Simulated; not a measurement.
Input file:

```yaml
crystal:
  periodic: [false, false, false]
  atoms:
    - {symbol: Al, position_ang: [0.000000, 0.000000, 0.000000]}
    - {symbol: N, position_ang: [0.000000, 0.000000, 1.789283]}
basis:
  gaussian: {orbitals: def2-SVP}
magnetization: {spin_polarized: true, initial_magnetization: 4}
hamiltonian: {xc: hf}
accuracy: high
output: {orbitals: {seedname: orbitals}}
```

```sh
$ dft run in.yaml --threads 1 --pin off --events-out ev --progress --plain --max-ram 2393MiB
```

Output:

```
560 factors; integrals over basis functions are off by at most 3.9e-9 eV
mean field evaluation 1: about -8055.9537 eV, gradient 6.4e0 eV
mean field evaluation 2: about -8055.9576 eV, gradient 6.4e0 eV
mean field evaluation 4: about -8056.6294 eV, gradient 1.8e0 eV
mean field evaluation 8: about -8056.9489 eV, gradient 1.8e-1 eV
mean field evaluation 16: about -8056.1765 eV, gradient 5.6e0 eV
mean field evaluation 32: about -8055.6388 eV, gradient 7.7e-2 eV
mean field evaluation 64: about -8055.2237 eV, gradient 3.1e0 eV
mean field evaluation 96: about -8046.3931 eV, gradient 9.3e0 eV
mean field -8056.94972509 eV, -296.0874412005 hartree, gradient 2.1e-8 eV, S^2 6.017423; 2 other end points of the search recorded, 0 dependent functions left out
reference -8056.94972509 eV, -296.0874412005 hartree; 12, 8 occupied and 20, 24 virtual orbitals, 560 factors
Total energy: -8056.94972509 eV, -296.0874412005 hartree
```

Ran on 1 thread of Arm Neoverse V2, shared host: 0.33 s wall, 0.07 GiB peak host memory.
